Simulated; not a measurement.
# AlFH2: molecular dynamics, part 2 of 2

Aim: follow the molecule's vibrations and see whether its bonds hold. The start is relaxed first. Runs: 250 steps of 0.5 fs at constant energy, with velocities drawn for 400 K; 250 steps of 0.5 fs at constant energy, with velocities drawn for 300 K.

RKS PBE0/6-31G*. Earlier steps stand in the parts before.

### Step 8. Run 2

250 steps of 0.5 fs at constant energy, with velocities drawn for 300 K, starting from the last frame of an earlier run, with new velocities. H is given a mass of 2.014 u.

Contents of input.yaml:

```yaml
crystal:
  periodic: [false, false, false]
  atoms:
    - { symbol: Al, position_ang: [0.012849, 0.005358, -0.021715] }
    - { symbol: F, position_ang: [-0.010644, -0.003053, 1.640488] }
    - { symbol: H, position_ang: [1.350029, -0.019168, -0.811004] }
    - { symbol: H, position_ang: [-1.493354, -0.066727, -0.636506] }
basis:
  gaussian: { orbitals: "6-31G*" }
hamiltonian:
  xc: pbe0
md:
  timestep: 0.5
  n_steps: 250
  ensemble: nve
  temperature: 300.0
  initial_velocities: maxwell_boltzmann
  seed: 267370
  masses: [{ species: H, mass: 2.014 }]
```

The run is started by

```console
> dft run input.yaml --threads 1 --pin off --max-ram 2048MiB --backend cpu --events-out ev --progress --plain --runs-dir out
```

Standard output (excerpt; [...] marks lines left out):

```text
Warning: RAYON_NUM_THREADS=1 ignored (pool sized by the plan → 1); use --threads N
[...]
Functional definition: PBE0
[...]
373 factors; integrals over basis functions are off by at most 6.1e-4 eV
[...]
mean field -9341.34612955 eV, -343.2881384691 hartree, gradient 3.2e-5 eV, S^2 0.000000; 0 other end points of the search recorded, 0 dependent functions left out
[...]
reference -9341.34616178 eV, -343.2881396536 hartree; 12, 12 occupied and 26, 26 virtual orbitals, 373 factors
md step     0: t =     0.00 fs  T =   300.0 K  F+E_penalty+E_count = -9341.34612955 eV  E_kin = 0.077556 eV  conserved = -9341.26857355 eV  (19 SCF iters)
[...]
md step    18: t =     9.00 fs  T =   184.8 K  F+E_penalty+E_count = -9341.31632475 eV  E_kin = 0.047779 eV  conserved = -9341.26854589 eV  (18 SCF iters)
[...]
md step    36: t =    18.00 fs  T =   209.1 K  F+E_penalty+E_count = -9341.32254608 eV  E_kin = 0.054055 eV  conserved = -9341.26849095 eV  (18 SCF iters)
[...]
md step    54: t =    27.00 fs  T =   266.8 K  F+E_penalty+E_count = -9341.33742963 eV  E_kin = 0.068966 eV  conserved = -9341.26846401 eV  (18 SCF iters)
[...]
md step    72: t =    36.00 fs  T =   258.5 K  F+E_penalty+E_count = -9341.33532747 eV  E_kin = 0.066825 eV  conserved = -9341.26850271 eV  (18 SCF iters)
md step    73: t =    36.50 fs  T =   253.1 K  F+E_penalty+E_count = -9341.33393919 eV  E_kin = 0.065435 eV  conserved = -9341.26850386 eV  (18 SCF iters)
md step    74: t =    37.00 fs  T =   248.0 K  F+E_penalty+E_count = -9341.33260606 eV  E_kin = 0.064101 eV  conserved = -9341.26850507 eV  (18 SCF iters)
```

### Step 9. More of the same log: dynamics from the last frame of an earlier run

The log, continued (excerpt; [...] marks lines left out):

```text
md step    75: t =    37.50 fs  T =   242.9 K  F+E_penalty+E_count = -9341.33130550 eV  E_kin = 0.062800 eV  conserved = -9341.26850584 eV  (18 SCF iters)
[...]
md step    99: t =    49.50 fs  T =   112.0 K  F+E_penalty+E_count = -9341.29740443 eV  E_kin = 0.028946 eV  conserved = -9341.26845848 eV  (17 SCF iters)
[...]
md step   123: t =    61.50 fs  T =   311.3 K  F+E_penalty+E_count = -9341.34900262 eV  E_kin = 0.080467 eV  conserved = -9341.26853608 eV  (18 SCF iters)
[...]
md step   147: t =    73.50 fs  T =   253.9 K  F+E_penalty+E_count = -9341.33415072 eV  E_kin = 0.065646 eV  conserved = -9341.26850491 eV  (19 SCF iters)
[...]
md step   169: t =    84.50 fs  T =   174.5 K  F+E_penalty+E_count = -9341.31362932 eV  E_kin = 0.045099 eV  conserved = -9341.26853028 eV  (18 SCF iters)
md step   170: t =    85.00 fs  T =   170.8 K  F+E_penalty+E_count = -9341.31269183 eV  E_kin = 0.044164 eV  conserved = -9341.26852825 eV  (18 SCF iters)
```

### Step 10. The log goes on: dynamics from the last frame of an earlier run

The log, continued (excerpt; [...] marks lines left out):

```text
md step   171: t =    85.50 fs  T =   166.1 K  F+E_penalty+E_count = -9341.31147169 eV  E_kin = 0.042949 eV  conserved = -9341.26852305 eV  (18 SCF iters)
[...]
md step   191: t =    95.50 fs  T =   275.2 K  F+E_penalty+E_count = -9341.33966384 eV  E_kin = 0.071149 eV  conserved = -9341.26851440 eV  (18 SCF iters)
[...]
md step   211: t =   105.50 fs  T =   243.8 K  F+E_penalty+E_count = -9341.33149435 eV  E_kin = 0.063015 eV  conserved = -9341.26847971 eV  (18 SCF iters)
[...]
md step   231: t =   115.50 fs  T =   198.8 K  F+E_penalty+E_count = -9341.31989388 eV  E_kin = 0.051406 eV  conserved = -9341.26848750 eV  (20 SCF iters)
[...]
md step   249: t =   124.50 fs  T =   183.5 K  F+E_penalty+E_count = -9341.31597986 eV  E_kin = 0.047440 eV  conserved = -9341.26853996 eV  (17 SCF iters)
[...]
md step   250: t =   125.00 fs  T =   164.6 K  F+E_penalty+E_count = -9341.31105713 eV  E_kin = 0.042542 eV  conserved = -9341.26851467 eV  (21 SCF iters)
Total energy: -9341.31108935 eV, -343.2868507657 hartree
Atom 0 at    -0.034837    -0.003831    -0.006771 Å, force     0.995838     0.017244    -0.250723 eV/Å
Atom 1 at     0.033347     0.002528     1.622552 Å, force    -0.327812    -0.003047     0.813923 eV/Å
Atom 2 at     1.394962     0.034416    -0.643076 Å, force     0.270705     0.012368    -0.260064 eV/Å
Atom 3 at    -1.314407    -0.049850    -0.835445 Å, force    -0.938731    -0.026565    -0.303135 eV/Å
Dipole moment:    -0.103524    -0.000844    -0.234208 e Å
```

It took 2.8 min on 1 thread of Arm Neoverse V1, shared host; peak memory 0.077 GiB.

### Step 11. The trajectory

One step in 18; energies are changes from step 0:

| time (fs) | T (K) | potential energy change (meV/atom) | total energy change (meV/atom) |
| --- | --- | --- | --- |
| 0.0 | 300 | 0.0 | 0.00 |
| 9.0 | 185 | 7.5 | 0.01 |
| 18.0 | 209 | 5.9 | 0.02 |
| 27.0 | 267 | 2.2 | 0.03 |
| 36.0 | 258 | 2.7 | 0.02 |
| 45.0 | 178 | 7.9 | 0.01 |
| 54.0 | 215 | 5.5 | 0.01 |
| 63.0 | 298 | 0.2 | 0.01 |
| 72.0 | 254 | 3.0 | 0.02 |
| 81.0 | 185 | 7.4 | 0.02 |
| 90.0 | 144 | 10.1 | 0.03 |
| 99.0 | 340 | -2.6 | 0.00 |
| 108.0 | 272 | 1.8 | 0.01 |
| 117.0 | 201 | 6.4 | 0.02 |
| 125.0 | 165 | 8.8 | 0.01 |

time (fs), T (K) and a bar:
```
      0.0        300 ##########################
      5.5        174 ########
     11.0        154 ######
     16.5        163 #######
     21.5        313 ###########################
     27.0        267 #####################
     32.5        300 ##########################
     38.0        238 #################
     43.5        194 ###########
     49.0        113 
     54.5        228 ################
     60.0        311 ###########################
     65.0        273 ######################
     70.5        257 ####################
     76.0        254 ###################
     81.5        182 #########
     87.0        149 #####
     92.5        193 ###########
     98.0        332 ##############################
    103.5        251 ###################
    108.5        274 ######################
    114.0        208 #############
    119.5        225 ###############
    125.0        165 #######
```

Maxima of the velocity power spectrum (cm⁻¹, relative height; resolution about 530 cm⁻¹): 470 (82), 1400 (100).

### Step 12. Frames from the trajectory

Extended XYZ, with forces in eV/Å:

```xyz
4
time_fs=15.5 T=142 dE=0.0410
Al    0.011    0.000   -0.002    0.265   -0.068   -1.445
F    -0.016    0.000    1.629    0.314    0.025    0.733
H     1.377    0.005   -0.951   -0.610    0.021    0.754
H    -1.437   -0.043   -0.655    0.031    0.022   -0.042
4
time_fs=31.0 T=304 dE=-0.0010
Al   -0.014   -0.010   -0.033    0.314    0.149    1.503
F     0.012    0.005    1.660   -0.079   -0.057   -1.053
H     1.380    0.053   -0.732    0.324   -0.040   -0.199
H    -1.385   -0.002   -0.744   -0.559   -0.052   -0.250
4
time_fs=47.0 T=142 dE=0.0408
Al   -0.027   -0.009   -0.006   -0.575    0.097   -1.051
F     0.033    0.004    1.615   -0.341   -0.036    1.125
H     1.413    0.048   -0.578    0.415   -0.023   -0.486
H    -1.433   -0.011   -0.843    0.501   -0.038    0.412
4
time_fs=62.5 T=303 dE=-0.0008
Al   -0.020    0.002   -0.021    0.806   -0.120    0.039
F     0.016   -0.001    1.648   -0.129    0.034   -0.471
H     1.470    0.003   -0.744   -0.803    0.038    0.309
H    -1.424   -0.064   -0.778    0.125    0.048    0.123
4
time_fs=78.0 T=231 dE=0.0178
Al    0.010    0.003   -0.020    0.013   -0.121    0.734
F    -0.014   -0.002    1.647    0.293    0.052   -0.354
H     1.308   -0.002   -0.886    0.465    0.056    0.011
H    -1.385   -0.069   -0.648   -0.770    0.013   -0.391
4
time_fs=94.0 T=233 dE=0.0173
Al    0.017   -0.006   -0.009   -1.448    0.031   -0.635
F    -0.013    0.003    1.626    0.287   -0.011    0.603
H     1.333    0.044   -0.838    0.433   -0.009   -0.100
H    -1.504   -0.032   -0.642    0.728   -0.011    0.132
4
time_fs=109.5 T=272 dE=0.0074
Al   -0.021   -0.012   -0.030    0.718    0.216    0.582
F     0.018    0.006    1.651   -0.162   -0.064   -0.749
H     1.483    0.074   -0.690   -0.749   -0.096    0.119
H    -1.447   -0.014   -0.750    0.193   -0.056    0.048
4
time_fs=125.0 T=165 dE=0.0351
Al   -0.035   -0.004   -0.007    0.996    0.017   -0.251
F     0.033    0.003    1.623   -0.328   -0.003    0.814
H     1.395    0.034   -0.643    0.271    0.012   -0.260
H    -1.314   -0.050   -0.835   -0.939   -0.027   -0.303
```

On run 2: The temperature starts at 300 K and averages 235 K in the second half, where it ranges from 137 to 340 K. The total energy strays from its start by at most 0.03 meV/atom, 0.2 % of the mean kinetic energy, so a step of 0.5 fs is short enough over this time. The bonds all hold.

### Step 13. Summary of results

This closing draws on all 2 parts.

| quantity | value |
| --- | --- |
| relaxation of the start | 3 moves, 0.043 eV lower |
| run 1: length | 250 steps of 0.5 fs |
| run 1: temperature, first and last step | 400 and 235 K |
| run 1: temperature, second half | mean 195 K, from 17 to 382 K |
| run 1: potential energy, second half | +13 meV/atom from this run's first step |
| run 1: largest change of the total energy | 0.15 meV/atom |
| run 1: bonds formed or broken | 0 |
| run 2: length | 250 steps of 0.5 fs |
| run 2: temperature, first and last step | 300 and 165 K |
| run 2: temperature, second half | mean 235 K, from 137 to 340 K |
| run 2: potential energy, second half | +4 meV/atom from this run's first step |
| run 2: largest change of the total energy | 0.03 meV/atom |
| run 2: bonds formed or broken | 0 |

What this shows: Mean temperatures of the second halves: 195 K, 235 K. No bond formed or broke in any run. 125 fs on 4 atoms is far too short and small for converged averages. The nuclei move classically, without zero-point motion, which matters most for hydrogen.
